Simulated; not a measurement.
LaCuSeO (P4/nmm, No. 129): band gap by level of theory

No measured value is used here.

```tsv
level (code)	value (eV)
LDA	1.41
PBEsol	1.45
r²SCAN	1.89
```

Computed values are for a static lattice. Spin–orbit coupling is included only where a level's name says +SOC; with heavier elements it mostly lowers gaps and can invert bands.  Values are at the measured cell. Cutoffs differ between the levels. The program's density-functional and Hartree–Fock values are scalar-relativistic unless marked +SOC, with PAW data made under PBE.

The program is a first-principles code.
